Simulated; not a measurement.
The input, for the program:

```yaml
crystal:
  periodic: [false, false, false]
  atoms:
    - {symbol: Al, position_ang: [0.000021, -0.136638, 2.881445]}
    - {symbol: Ga, position_ang: [0.000052, -0.021326, 0.384016]}
    - {symbol: N, position_ang: [0.000018, -0.338664, -1.338437]}
    - {symbol: H, position_ang: [-0.000090, 0.496627, -1.927023]}
basis:
  gaussian: {orbitals: cc-pVDZ}
magnetization: {spin_polarized: true, initial_magnetization: 0}
hamiltonian: {xc: {name: PBE}}
output: {orbitals: {seedname: orbitals}}
```

```sh
$ dft run in.yaml --threads 1 --pin off --events-out ev --progress --plain --max-ram 2393MiB
```

The program prints:

```
887 factors; their error is unknown
mean field evaluation 1: about -60447.9375 eV, gradient 5.8e1 eV
mean field evaluation 2: about -60233.3997 eV, gradient 1.2e2 eV
mean field evaluation 4: about -60349.2857 eV, gradient 8.4e1 eV
mean field evaluation 8: about -60465.0467 eV, gradient 1.1e-1 eV
mean field evaluation 16: about -60463.0120 eV, gradient 1.1e1 eV
mean field evaluation 32: about -60464.3820 eV, gradient 3.3e0 eV
mean field evaluation 64: about -60464.9698 eV, gradient 1.7e0 eV
mean field -60465.01582836 eV, -2222.0483470326 hartree, gradient 1.1e-5 eV, S^2 0.000000; 7 other end points of the search recorded, 0 dependent functions left out
reference -60465.01586094 eV, -2222.0483482297 hartree; 26, 26 occupied and 38, 38 virtual orbitals, 887 factors
Total energy: -60465.01586094 eV, -2222.0483482297 hartree
```

Ran on 1 thread of Arm Neoverse N1, shared host: 12 s wall, 0.15 GiB peak host memory.
